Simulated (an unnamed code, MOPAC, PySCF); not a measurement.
Noncovalent pair: H2S (SMILES S) (first 3 atoms) with H2S (SMILES S); geometry from B3LYP-D3(BJ)/def2-TZVP.
(charge 0, multiplicity 1):
```xyz
6

S     -0.53155    -0.17018    -0.04666
H      0.13574     0.98160    -0.22418
H      0.51172    -0.91038    -0.45543
S      1.08796    -0.44541     3.65564
H      0.43414    -0.35369     2.48101
H      0.00742    -0.92324     4.29279
```

Counterpoise-corrected where a basis set is named; no monomer relaxation. Rows marked so take none.

Correlated levels freeze the cores. Rows in 6-311+G**, LANL2DZ carry no dispersion term and start afresh at each structure. LANL2DZ brings its own core potentials from Na on. The state that PM3 reach isn't checked.

Run with the unnamed code (Gaussian orbitals); MOPAC for PM3 (differences of heats of formation); PySCF for 6-311+G** rows, LANL2DZ rows, the dispersion terms. Values without a source in brackets are computed.

| level | interaction energy (meV) |
|---|---|
| PM3 | -69.0 |
| PBE/def2-TZVPPD | -72.8 |
| B3LYP/6-311+G** (no counterpoise) | -52.6 |
| B3LYP/LANL2DZ (no counterpoise) | -64.6 |
| B3LYP-D3(BJ)/def2-TZVPPD | -87.0 |
| PBE0-D3(BJ)/def2-TZVPPD | -95.0 |
| CAM-B3LYP-D4/def2-TZVPPD | … |
| wB97X-V/def2-TZVPPD | -67.8 |
| B2PLYP/def2-TZVPPD | … |

What belongs in the gaps?


- CAM-B3LYP-D4/def2-TZVPPD, interaction energy (meV): -76.4
- B2PLYP/def2-TZVPPD, interaction energy (meV): -46.0

The unnamed code is an electronic-structure program.
